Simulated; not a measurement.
# Nudged elastic band run: CH3SSi

The input (input.yaml):

```yaml
crystal:
  periodic: [false, false, false]
  atoms:
    - { symbol: Si, position_ang: [-0.853083, 0.37389, -0.781833] }
    - { symbol: C, position_ang: [0.210078, -0.405152, 0.304138] }
    - { symbol: S, position_ang: [1.036868, -0.412784, 1.776339] }
    - { symbol: H, position_ang: [-1.583022, -0.421577, -1.806225] }
    - { symbol: H, position_ang: [-1.042008, 1.8555, -0.888855] }
    - { symbol: H, position_ang: [2.231177, -0.989867, 1.396437] }
magnetization:
  spin_polarized: true
  initial_magnetization: 1
basis:
  gaussian: { orbitals: def2-SVPD }
hamiltonian:
  xc: blyp
neb:
  order_check: false
  images: 6
  f_tol: 0.03
  max_iterations: 60
  climbing: false
  final_atoms:
    - { symbol: Si, position_ang: [-0.60049145, 0.23439909, -0.61016189] }
    - { symbol: C, position_ang: [0.6054491, -0.38397916, 0.57547432] }
    - { symbol: S, position_ang: [1.1397777, 0.50941454, 1.90708136] }
    - { symbol: H, position_ang: [-0.99152974, -0.56015712, -1.81365692] }
    - { symbol: H, position_ang: [-1.15989467, 1.60463343, -0.47267047] }
    - { symbol: H, position_ang: [1.00669905, -1.40430078, 0.41393461] }
  initial_path:
    images:
      - { positions_ang: [[-0.853083, 0.37389, -0.781833], [0.210078, -0.405152, 0.304138], [1.036868, -0.412784, 1.776339], [-1.583022, -0.421577, -1.806225], [-1.042008, 1.8555, -0.888855], [2.231177, -0.989867, 1.396437]] }
      - { positions_ang: [[-0.80247201, 0.3777471, -0.74246014], [0.28601148, -0.45328675, 0.3061614], [1.11971987, -0.27532193, 1.74230724], [-1.48652691, -0.42072079, -1.78115507], [-1.10575389, 1.81983478, -0.84468665], [1.98903147, -1.04824242, 1.31983423]] }
      - { positions_ang: [[-0.75186102, 0.38160421, -0.70308727], [0.36194495, -0.50142149, 0.30818481], [1.20257174, -0.13785986, 1.70827547], [-1.39003183, -0.41986458, -1.75608515], [-1.16949978, 1.78416956, -0.80051831], [1.74688593, -1.10661784, 1.24323145]] }
      - { positions_ang: [[-0.70125003, 0.38546131, -0.66371441], [0.43787843, -0.54955624, 0.31020821], [1.2854236, -0.00039779, 1.67424371], [-1.29353674, -0.41900836, -1.73101522], [-1.23324567, 1.74850434, -0.75634996], [1.5047404, -1.16499326, 1.16662868]] }
      - { positions_ang: [[-0.66516552, 0.36553404, -0.63918997], [0.49436001, -0.54653155, 0.34897054], [1.30012499, 0.13134486, 1.69292119], [-1.20903784, -0.43880552, -1.73207693], [-1.25008662, 1.71266626, -0.69689503], [1.32981498, -1.22419809, 1.0262712]] }
      - { positions_ang: [[-0.64360749, 0.32182239, -0.62951394], [0.53138971, -0.49234742, 0.4244718], [1.24667589, 0.25736809, 1.76430791], [-1.13653514, -0.47925606, -1.75927026], [-1.22002263, 1.67665532, -0.62215351], [1.22210967, -1.28423232, 0.822159]] }
      - { positions_ang: [[-0.62204947, 0.27811074, -0.61983792], [0.56841941, -0.43816329, 0.49997306], [1.1932268, 0.38339132, 1.83569463], [-1.06403244, -0.51970659, -1.78646359], [-1.18995865, 1.64064438, -0.54741199], [1.11440436, -1.34426655, 0.61804681]] }
      - { positions_ang: [[-0.60049145, 0.23439909, -0.61016189], [0.6054491, -0.38397916, 0.57547432], [1.1397777, 0.50941454, 1.90708136], [-0.99152974, -0.56015712, -1.81365692], [-1.15989467, 1.60463343, -0.47267047], [1.00669905, -1.40430078, 0.41393461]] }
```

Launched with:

```bash
$ dft run input.yaml --threads 2 --pin off --max-ram 3072MiB --backend cpu --events-out ev --progress --plain --runs-dir out
```

Output, in part (warnings, iteration lines, the closing report on the highest movable image, with atoms numbered from 0):

```
NEB end point (image 0): max|allowed force component| = 7.154e-3 eV/Å (the criterion of neb.relax_end_points is 1.000e-2)
NEB end point (image 7): max|allowed force component| = 8.352e-3 eV/Å (the criterion of neb.relax_end_points is 1.000e-2)
NEB iter   1: max|band force component| = 5.084e0 eV/Å  barrier→ = 1.9313 eV  barrier← = 3.2493 eV  Δτ_max = 0.1306 Å  (764 SCF iters)
NEB iter   2: max|band force component| = 1.802e0 eV/Å  barrier→ = 1.3729 eV  barrier← = 2.6910 eV  Δτ_max = 0.2000 Å  (287 SCF iters)
NEB iter   3: max|band force component| = 1.076e0 eV/Å  barrier→ = 1.1971 eV  barrier← = 2.5152 eV  Δτ_max = 0.1150 Å  (274 SCF iters)
NEB iter   4: max|band force component| = 8.360e-1 eV/Å  barrier→ = 1.1168 eV  barrier← = 2.4349 eV  Δτ_max = 0.2000 Å  (250 SCF iters)
NEB iter   5: max|band force component| = 6.615e-1 eV/Å  barrier→ = 1.0223 eV  barrier← = 2.3403 eV  Δτ_max = 0.1452 Å  (261 SCF iters)
NEB iter   6: max|band force component| = 3.237e-1 eV/Å  barrier→ = 0.8818 eV  barrier← = 2.1999 eV  Δτ_max = 0.1942 Å  (256 SCF iters)
NEB iter   7: max|band force component| = 7.037e-1 eV/Å  barrier→ = 0.7686 eV  barrier← = 2.0867 eV  Δτ_max = 0.0644 Å  (251 SCF iters)
NEB iter   8: max|band force component| = 3.082e-1 eV/Å  barrier→ = 0.7365 eV  barrier← = 2.0545 eV  Δτ_max = 0.0312 Å  (233 SCF iters)
NEB iter   9: max|band force component| = 9.274e-2 eV/Å  barrier→ = 0.7748 eV  barrier← = 2.0929 eV  Δτ_max = 0.0292 Å  (235 SCF iters)
NEB iter  10: max|band force component| = 8.309e-2 eV/Å  barrier→ = 0.8160 eV  barrier← = 2.1341 eV  Δτ_max = 0.1005 Å  (230 SCF iters)
NEB iter  11: max|band force component| = 6.324e-1 eV/Å  barrier→ = 0.7484 eV  barrier← = 2.0665 eV  Δτ_max = 0.0504 Å  (235 SCF iters)
NEB iter  12: max|band force component| = 2.847e-1 eV/Å  barrier→ = 0.7584 eV  barrier← = 2.0764 eV  Δτ_max = 0.0567 Å  (225 SCF iters)
NEB iter  13: max|band force component| = 1.594e-1 eV/Å  barrier→ = 0.8451 eV  barrier← = 2.1631 eV  Δτ_max = 0.0199 Å  (222 SCF iters)
NEB iter  14: max|band force component| = 2.819e-2 eV/Å  barrier→ = 0.8383 eV  barrier← = 2.1563 eV  Δτ_max = 0.0000 Å  (661 SCF iters)
Total energy: -19787.58041870 eV, -727.1801678836 hartree
Atom 0 at    -0.849636     0.335819    -0.565960 Å, force     0.240558    -0.221000     0.266279 eV/Å
Atom 1 at     0.435823    -0.139439     0.572074 Å, force     1.225247    -1.161773    -0.223011 eV/Å
Atom 2 at     1.285193    -0.294985     2.051296 Å, force    -0.093199     0.796702     1.107727 eV/Å
Atom 3 at    -1.212071    -0.657255    -1.625096 Å, force     0.187712     0.053869    -0.010622 eV/Å
Atom 4 at    -1.070958     1.760728    -0.999764 Å, force     0.120149    -0.130058     0.204789 eV/Å
Atom 5 at     1.411658    -1.004859     0.567451 Å, force    -1.680467     0.662260    -1.345162 eV/Å
Dipole moment:    -0.138379     0.005145    -0.233843 e Å
```

It converged. Neighbouring images differ by up to 1.6 eV, so the band resolves the path poorly. No image climbed, so the highest image needn't sit at the top of the path.

Final band (atoms are numbered from 1 in the order of the input):

```tsv
image	path coordinate (Å)	energy (eV)	S3–H6 (Å)	C2–H6 (Å)
0	0.00	0.00	1.38	2.37
1	0.50	0.03	1.38	2.37
2	1.01	0.06	1.38	2.34
3	1.51	0.65	1.38	1.87
4	2.02	0.84	1.65	1.30
5	2.52	-0.76	2.15	1.11
6	3.03	-1.21	2.39	1.11
7	3.53	-1.32	2.43	1.11
```

The run took 3.6 min on 2 threads of Arm Neoverse V2 (shared host), peak memory 0.21 GiB.
